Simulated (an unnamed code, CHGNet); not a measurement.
# Cubic perovskite KNbO3 (cubic high-temperature phase): properties by level of theory

| level (code) | elastic constant C11 (GPa) | elastic constant C44 (GPa) | Voigt–Reuss–Hill shear modulus (GPa) |
|---|---|---|---|
| CHGNet 0.3.0 (CHGNet) | 354 | 67.5 | 89.2 |
| CHGNet-r²SCAN (CHGNet) | 307 | 49.7 | 64.7 |
| LDA (unnamed code) | 453 | 95.6 | 125 |
| PBE (unnamed code) | 380 | 92.9 | 114 |
| r²SCAN (unnamed code) | 424 | 101 | 125 |
| PBE0 (unnamed code) | 437 | 106 | 130 |

Caveats: the relaxation could not lower the start's symmetry, so the cell can be a saddle point above a distorted one (CHGNet 0.3.0, CHGNet-r²SCAN, LDA, PBE, r²SCAN, PBE0). The unnamed code's density-functional and Hartree–Fock values are scalar-relativistic unless marked +SOC, with PAW data made under PBE.

Unless a cell is named, each level is at its own relaxed cell (CHGNet 0.3.0 13.36, CHGNet-r²SCAN 13.08, LDA 12.36, PBE 13.06, r²SCAN 12.76, PBE0 12.61 Å³/atom).

The unnamed code is a program for electronic structure.
